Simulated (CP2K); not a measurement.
**BNH4 (SMILES BN): r2SCAN/TZV2P-MOLOPT-SCAN-GTH (core potential)**

Aim: the energy change on altering one bond length of BNH4 at r2SCAN/TZV2P-MOLOPT-SCAN-GTH (core potential), from 2 runs. 

Program for the calculation: CP2K 2026.2.

### 1 The molecule

The species is BNH4 (6 atoms), meant as a singlet with charge 0. SMILES: `BN`. The shape is that of a PBE0-D4/def2-TZVP optimisation.

Bond lengths: B1–N2 1.385 Å, B1–H3 1.197 Å, B1–H4 1.197 Å, N2–H5 1.006 Å, N2–H6 1.006 Å. Angles: B1–N2–H5 123.2°, B1–N2–H6 123.2°, N2–B1–H3 119.0°, N2–B1–H4 119.0°, H5–N2–H6 113.5°, H3–B1–H4 122.0°.

### 2 The energy at r2SCAN/TZV2P-MOLOPT-SCAN-GTH (core potential)

Contents of gas.inp:

```
&FORCE_EVAL
   METHOD QUICKSTEP
   &DFT
      BASIS_SET_FILE_NAME BASIS_MOLOPT_UZH
      POTENTIAL_FILE_NAME POTENTIAL_UZH
      CHARGE 0
      MULTIPLICITY 1
      &QS
         METHOD GPW
         EPS_DEFAULT 1.0E-10
      &END
      &MGRID
         CUTOFF 550
         REL_CUTOFF 50
         NGRIDS 4
      &END
      &POISSON
         PERIODIC NONE
         POISSON_SOLVER MULTIPOLE
      &END
      ! SCF settings
      &SCF
         SCF_GUESS ATOMIC
         EPS_SCF 1.0E-06
         MAX_SCF 100
         ADDED_MOS 5
         &DIAGONALIZATION
            ALGORITHM STANDARD
         &END
         &MIXING
            METHOD DIRECT_P_MIXING
            ALPHA 0.4
         &END
      &END
      &XC
         &XC_FUNCTIONAL
            &MGGA_X_R2SCAN
            &END
            &MGGA_C_R2SCAN
            &END
         &END
      &END
      ! extra output
      &PRINT
         &MOMENTS
            PERIODIC F
            REFERENCE COM
            MAX_MOMENT 1
         &END
         &MO ON
            ENERGIES T
            OCCUPATION_NUMBERS T
            NDIGITS 6
            &EACH
               QS_SCF 0
            &END
            ADD_LAST NUMERIC
         &END
         &HIRSHFELD OFF
         &END
      &END
   &END
   ! structure
   &SUBSYS
      ! vacuum box
      &CELL
         ABC [angstrom] 8.3 9.7 8.9
         PERIODIC NONE
      &END
      &COORD
         B      4.061800     4.197550     4.465250
         N      4.336100     5.554550     4.501650
         H      4.415800     3.509150     5.378350
         H      3.478000     3.748450     3.521650
         H      4.068400     6.190850     3.770050
         H      4.822000     5.998550     5.262150
      &END
      &KIND B
         BASIS_SET TZV2P-MOLOPT-SCAN-GTH-q3
         POTENTIAL GTH-SCAN-q3
      &END
      &KIND N
         BASIS_SET TZV2P-MOLOPT-SCAN-GTH-q5
         POTENTIAL GTH-SCAN-q5
      &END
      &KIND H
         BASIS_SET TZV2P-MOLOPT-SCAN-GTH-q1
         POTENTIAL GTH-SCAN-q1
      &END
   &END
&END

&GLOBAL
   PROJECT gas
   RUN_TYPE ENERGY
   PRINT_LEVEL MEDIUM
&END
```

Command:

```console
$ OMP_NUM_THREADS=1 cp2k.psmp -i gas.inp > gas.out 2>&1
```

What it wrote:

```text
CP2K| version string:                                       CP2K version 2026.2
[...]
 GLOBAL| Method name                                                        CP2K
[...]
 GLOBAL| Run type                                                         ENERGY
[...]
 DFT| Spin restricted Kohn-Sham (RKS) calculation                            RKS
 DFT| Multiplicity                                                             1
[...]
 DFT| Charge                                                                   0
[...]
 FUNCTIONAL| MGGA_X_R2SCAN:
[...]
 FUNCTIONAL| MGGA_C_R2SCAN:
[...]
 QS| Method:                                                                 GPW
[...]
 QS| Density cutoff [a.u.]:                                                275.0
[...]
 QS| Relative density cutoff [a.u.]:                                        25.0
[...]
                             - Atoms:                                          6
[...]
                             - Spherical basis functions:                    114
[...]
 Number of electrons:                                                         12
[...]
     1 P_Mix/Diag. 0.40E+00    2.3     1.06792480       -14.7473006101 -1.47E+01
[...]
    14 DIIS/Diag.  0.18E-06    2.7     0.00000026       -15.1666711595 -1.67E-11
  *** SCF run converged in    14 steps ***
[...]
  Overlap energy of the core charge distribution:               0.00000318293945
  Self energy of the core charge distribution:                -36.57119964176274
  Core Hamiltonian energy:                                     11.39007252733886
  Hartree energy:                                              15.05191466932237
  Exchange-correlation energy:                                 -5.03746189731066
  Total energy:                                               -15.16667115947272
[...]
                     Mulliken Population Analysis
 #  Atom  Element  Kind  Atomic population                           Net charge
       1     B        1          2.969549                              0.030451
       2     N        2          5.230644                             -0.230644
       3     H        3          1.018438                             -0.018438
       4     H        3          1.018447                             -0.018447
       5     H        3          0.881568                              0.118432
       6     H        3          0.881352                              0.118648
 # Total charge                             12.000000                  0.000000
[...]
  Dipole moment [Debye]
    X=  0.3870952E+00 Y=  0.1910603E+01 Z=  0.5037957E-01  Total=      1.9500725
 ENERGY| Total FORCE_EVAL ( QS ) energy [hartree]            -15.166671159472717
[...]
```

Wall time 39 s (1 thread of Arm Neoverse V1, shared host); peak memory 0.94 GiB.

### 3 The distorted shape, same level

Contents of gas.inp:

```
&GLOBAL
 PROJECT gas
 RUN_TYPE ENERGY
 PRINT_LEVEL MEDIUM
&END

&FORCE_EVAL
 METHOD QS
 &DFT
  BASIS_SET_FILE_NAME BASIS_MOLOPT_UZH
  POTENTIAL_FILE_NAME POTENTIAL_UZH
  CHARGE 0
  MULTIPLICITY 1
  &QS
   METHOD GPW
   EPS_DEFAULT 1.0E-10
  &END
  &MGRID
   CUTOFF 550
   REL_CUTOFF 50
   NGRIDS 4
  &END
  ! no periodic images
  &POISSON
   PERIODIC NONE
   POISSON_SOLVER MULTIPOLE
  &END
  ! SCF settings
  &SCF
   SCF_GUESS ATOMIC
   EPS_SCF 1.0E-06
   MAX_SCF 100
   ADDED_MOS 5
   &DIAGONALIZATION
    ALGORITHM STANDARD
   &END
   &MIXING
    METHOD DIRECT_P_MIXING
    ALPHA 0.4
   &END
  &END
  ! functional
  &XC
   &XC_FUNCTIONAL
    &MGGA_X_R2SCAN
    &END
    &MGGA_C_R2SCAN
    &END
   &END
  &END
  &PRINT
   &MOMENTS
    PERIODIC F
    REFERENCE COM
    MAX_MOMENT 1
   &END
   &MO ON
    ENERGIES T
    OCCUPATION_NUMBERS T
    NDIGITS 6
    &EACH
     QS_SCF 0
    &END
    ADD_LAST NUMERIC
   &END
   &HIRSHFELD OFF
   &END
  &END
 &END
 ! atoms, cell and kinds
 &SUBSYS
  ! vacuum box
  &CELL
   ABC [angstrom] 8.4 9.9 8.9
   PERIODIC NONE
  &END
  &COORD
   B      4.091224     4.195756     4.465250
   N      4.406676     5.756344     4.507111
   H      4.445224     3.507356     5.378350
   H      3.507424     3.746657     3.521650
   H      4.138976     6.392644     3.775511
   H      4.892576     6.200344     5.267611
  &END
  &KIND B
   BASIS_SET TZV2P-MOLOPT-SCAN-GTH-q3
   POTENTIAL GTH-SCAN-q3
  &END
  &KIND N
   BASIS_SET TZV2P-MOLOPT-SCAN-GTH-q5
   POTENTIAL GTH-SCAN-q5
  &END
  &KIND H
   BASIS_SET TZV2P-MOLOPT-SCAN-GTH-q1
   POTENTIAL GTH-SCAN-q1
  &END
 &END
&END
```

Command:

```console
$ OMP_NUM_THREADS=1 cp2k.psmp -i gas.inp -o gas.out
```

What it wrote:

```text
CP2K| version string:                                       CP2K version 2026.2
[...]
 GLOBAL| Method name                                                        CP2K
[...]
 GLOBAL| Run type                                                         ENERGY
[...]
 DFT| Spin restricted Kohn-Sham (RKS) calculation                            RKS
 DFT| Multiplicity                                                             1
[...]
 DFT| Charge                                                                   0
[...]
 FUNCTIONAL| MGGA_X_R2SCAN:
[...]
 FUNCTIONAL| MGGA_C_R2SCAN:
[...]
 QS| Method:                                                                 GPW
[...]
 QS| Density cutoff [a.u.]:                                                275.0
[...]
 QS| Relative density cutoff [a.u.]:                                        25.0
[...]
                             - Atoms:                                          6
[...]
                             - Spherical basis functions:                    114
[...]
 Number of electrons:                                                         12
[...]
     1 P_Mix/Diag. 0.40E+00    2.2     1.05711980       -14.6934742584 -1.47E+01
[...]
    14 DIIS/Diag.  0.33E-06    2.6     0.00000018       -15.1428382514 -1.51E-12
  *** SCF run converged in    14 steps ***
[...]
  Overlap energy of the core charge distribution:               0.00000224991404
  Self energy of the core charge distribution:                -36.57119964176274
  Core Hamiltonian energy:                                     11.11784688285637
  Hartree energy:                                              15.26722534112236
  Exchange-correlation energy:                                 -4.95671308357924
  Total energy:                                               -15.14283825144920
[...]
                     Mulliken Population Analysis
 #  Atom  Element  Kind  Atomic population                           Net charge
       1     B        1          2.846556                              0.153444
       2     N        2          5.389600                             -0.389600
       3     H        3          1.009024                             -0.009024
       4     H        3          1.009005                             -0.009005
       5     H        3          0.872951                              0.127049
       6     H        3          0.872863                              0.127137
 # Total charge                             12.000000                 -0.000000
[...]
  Dipole moment [Debye]
    X=  0.2494750E+00 Y=  0.1236567E+01 Z=  0.3283168E-01  Total=      1.2619091
 ENERGY| Total FORCE_EVAL ( QS ) energy [hartree]            -15.142838251449202
[...]
```

It took 38 s on 1 thread of Arm Neoverse V1, shared host; peak memory 0.94 GiB.

### 4 Results

At r2SCAN/TZV2P-MOLOPT-SCAN-GTH (core potential):

```
                                                         quantity         value
                                        first shape: total energy  -15.16667 Eh
                                       first shape: dipole moment        1.95 D
                                         first shape: HOMO energy      -7.54 eV
                                         first shape: LUMO energy      -0.25 eV
                                       first shape: HOMO–LUMO gap       7.29 eV
                                    distorted shape: total energy  -15.14284 Eh
                                   distorted shape: dipole moment        1.26 D
                                     distorted shape: HOMO energy      -6.75 eV
                                     distorted shape: LUMO energy      -1.07 eV
                                   distorted shape: HOMO–LUMO gap       5.68 eV
energy change with the B1–N2 bond stretched from 1.385 to 1.593 Å      0.649 eV
```

In words: With the B1–N2 bond stretched from 1.385 to 1.593 Å the energy rises by 0.65 eV (62.6 kJ/mol). The first shape isn't relaxed at this level, so the change isn't measured from a minimum.
